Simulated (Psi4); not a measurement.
**wB97M-V/def2-TZVP run of SiNH5 (SMILES [SiH3]N)**

What is the vertical singlet–triplet gap of SiNH5 at wB97M-V/def2-TZVP? 

The calculation is run with Psi4 1.11.

4 further runs of the same task are left out: 3 that didn't finish, 1 set aside as unsound or not needed.

**1. Starting point**

SiNH5 has 7 atoms, charge 0, and is taken as a singlet. As SMILES, `[SiH3]N`. Geometry: relaxed at PBE0-D4/def2-TZVP.

Bond lengths: Si1–N2 1.720 Å, Si1–H3 1.486 Å, Si1–H4 1.486 Å, Si1–H5 1.494 Å, N2–H6 1.007 Å, N2–H7 1.007 Å. Angles: Si1–N2–H6 119.6°, Si1–N2–H7 119.6°, N2–Si1–H3 107.9°, N2–Si1–H4 107.9°, N2–Si1–H5 116.0°, H6–N2–H7 110.7°, H3–Si1–H4 110.5°, H3–Si1–H5 107.3°, H4–Si1–H5 107.3°.

**2. The energy at wB97M-V/def2-TZVP**

File job.json:

```json
{
 "schema_name": "qcschema_input",
 "schema_version": 1,
 "molecule": {
  "schema_name": "qcschema_molecule",
  "schema_version": 2,
  "symbols": ["Si", "N", "H", "H", "H", "H", "H"],
  "geometry": [-0.78047579, -0.55312284, -0.79812583, 1.15605885, 0.65889081, 1.51419975, -0.03461978, -3.22449638, -1.23461477, -3.42639472, -0.41024064, 0.13027772, -0.69528693, 0.7610494, -3.29562567, 0.73997896, 2.33991558, 2.30448321, 3.04075831, 0.42804186, 1.37936779],
  "molecular_charge": 0,
  "molecular_multiplicity": 1,
  "fix_symmetry": "c1"
 },
 "driver": "energy",
 "model": {
  "method": "wb97m-v",
  "basis": "def2-TZVP"
 },
 "keywords": {
  "puream": true,
  "e_convergence": 1e-09,
  "d_convergence": 1e-08,
  "scf_type": "pk",
  "dft_radial_points": 99,
  "dft_spherical_points": 590
 }
}
```

Command:

```sh
$ psi4 --qcschema job.json -n 1 --memory 2200MB
```

stdout:

```text
[...]
  Running in c1 symmetry.
[...]
  Nuclear repulsion =   64.839844746649206
[...]
  Multiplicity = 1
[...]
  Nalpha       = 13
  Nbeta        = 13
[...]
    Number of basis functions: 98
[...]
   @RKS iter   1:  -347.06536623352696   -3.90835e-01   6.82204e-03 DIIS/ADIIS
[...]
   @RKS iter  11:  -347.24120169830536   -7.21911e-12   3.52113e-09 DIIS
[...]
    Orbital Energies [Eh]
    ---------------------
    Doubly Occupied:
       1A    -66.402402     2A    -14.481205     3A     -5.436572
       4A     -3.750467     5A     -3.750231     6A     -3.749710
       7A     -0.972475     8A     -0.650978     9A     -0.598015
      10A     -0.501139    11A     -0.447172    12A     -0.432205
      13A     -0.359346
[...]
  @RKS Final Energy:  -347.24120169830536
   => Energetics <=
    Nuclear Repulsion Energy =             64.8398447466492058
    One-Electron Energy =                -607.4052918425961707
    Two-Electron Energy =                 217.1973828661509742
    DFT Exchange-Correlation Energy =     -21.9798876815220900
    Empirical Dispersion Energy =           0.0000000000000000
    VV10 Nonlocal Energy =                  0.1067502130127092
    Total Energy =                       -347.2412016983053604
[...]
 Multipole Moments:
 ------------------------------------------------------------------------------------
     Multipole            Electronic (a.u.)      Nuclear  (a.u.)        Total (a.u.)
 ------------------------------------------------------------------------------------
 L = 1.  Multiply by 2.5417464519 to convert [e a0] to [Debye]
 Dipole X            :          0.2463680            0.1220526            0.3684206
 Dipole Y            :          0.1090949            0.2767427            0.3858375
 Dipole Z            :          0.3878486           -0.2689404            0.1189082
 Magnitude           :                                                    0.5465743
[...]
```

The result, in JSON:

```text
{
 "driver": "energy",
 "model": {
  "method": "wb97m-v",
  "basis": "def2-TZVP"
 },
 "success": true,
 "return_result": -347.24120169830536,
 "properties": {
  "calcinfo_nbasis": 98,
  "calcinfo_nmo": 98,
  "calcinfo_nalpha": 13,
  "calcinfo_nbeta": 13,
  "calcinfo_natom": 7,
  "nuclear_repulsion_energy": 64.8398447466492,
  "return_energy": -347.24120169830536,
  "scf_one_electron_energy": -607.4052918425962,
  "scf_two_electron_energy": 217.19738286615097,
  "scf_vv10_energy": 0.1067502130127092,
  "scf_xc_energy": -21.97988768152209,
  "scf_dipole_moment": [0.3684205927085043, 0.385837536068863, 0.11890821327611534],
  "scf_total_energy": -347.24120169830536,
  "scf_iterations": 11
 }
}
```

It took 4.5 min on 1 thread of Intel Xeon at 2.50GHz (Skylake/Cascade Lake), shared host; peak memory 1.3 GiB.

**3. The triplet, same level**

File job.dat:

```
memory 2.2 GB

molecule m {
  0 3
  Si    -0.413010    -0.292700    -0.422350
  N      0.611760     0.348670     0.801280
  H     -0.018320    -1.706330    -0.653330
  H     -1.813170    -0.217090     0.068940
  H     -0.367930     0.402730    -1.743970
  H      0.391580     1.238230     1.219480
  H      1.609100     0.226510     0.729930
  symmetry c1
}

set basis def2-TZVP
set reference uks
set puream true
set e_convergence 1e-09
set d_convergence 1e-08
set scf_type pk
set dft_radial_points 99
set dft_spherical_points 590
set maxiter 100

result, w = energy("wb97m-v", return_wfn=True)
```

Command:

```sh
$ psi4 job.dat job.out -n 1
```

job.out:

```text
[...]
  Running in c1 symmetry.
[...]
  Nuclear repulsion =   64.839844758789525
[...]
  Multiplicity = 3
[...]
  Nalpha       = 14
  Nbeta        = 12
[...]
    Number of basis functions: 98
[...]
   @UKS iter   1:  -346.83014410123724   -1.55613e-01   6.34443e-03 DIIS/ADIIS
[...]
   @UKS iter  18:  -347.01194255775061   -6.76437e-12   5.20212e-09 DIIS
[...]
   @S^2 Observed:                2.005885541E+00
[...]
    Orbital Energies [Eh]
    ---------------------
    Alpha Occupied:
       1A    -66.426261     2A    -14.623917     3A     -5.462506
       4A     -3.777771     5A     -3.775566     6A     -3.774854
       7A     -1.100263     8A     -0.714694     9A     -0.701161
      10A     -0.580984    11A     -0.548036    12A     -0.451310
      13A     -0.448269    14A     -0.139891
    Alpha Virtual:
      15A      0.093232    16A      0.093909    17A      0.111007
      18A      0.118695    19A      0.130977    20A      0.220169
      21A      0.238046    22A      0.253949    23A      0.265940
      24A      0.280218    25A      0.320740    26A      0.336338
[...]
  @UKS Final Energy:  -347.01194255775061
   => Energetics <=
    Nuclear Repulsion Energy =             64.8398447587895248
    One-Electron Energy =                -605.8490163221695184
    Two-Electron Energy =                 215.7962602388257380
    DFT Exchange-Correlation Energy =     -21.9048913754415899
    Empirical Dispersion Energy =           0.0000000000000000
    VV10 Nonlocal Energy =                  0.1058601422452529
    Total Energy =                       -347.0119425577506149
[...]
 Multipole Moments:
 ------------------------------------------------------------------------------------
     Multipole            Electronic (a.u.)      Nuclear  (a.u.)        Total (a.u.)
 ------------------------------------------------------------------------------------
 L = 1.  Multiply by 2.5417464519 to convert [e a0] to [Debye]
 Dipole X            :          0.0718652            0.1220526            0.1939177
 Dipole Y            :         -0.1751508            0.2767427            0.1015919
 Dipole Z            :          0.5410628           -0.2689404            0.2721224
 Magnitude           :                                                    0.3492501
[...]
```

Wall time 8.3 min (1 thread of Intel Xeon at 2.50GHz (Skylake/Cascade Lake), shared host); peak memory 1.3 GiB.

**4. Results**

At wB97M-V/def2-TZVP:

| quantity | value |
| --- | --- |
| singlet: total energy | -347.24120 Eh |
| singlet: dipole moment | 1.39 D |
| singlet: HOMO energy | -9.78 eV |
| singlet: LUMO energy | 1.87 eV |
| singlet: HOMO–LUMO gap | 11.65 eV |
| triplet: total energy | -347.01194 Eh |
| triplet: dipole moment | 0.89 D |
| triplet: HOMO energy (highest over α and β) | -3.81 eV |
| triplet: ⟨S²⟩ | 2.006 |
| vertical energy of the triplet above the singlet | 6.238 eV |

In words: At this shape the triplet lies 6.24 eV (144 kcal/mol) above the singlet.
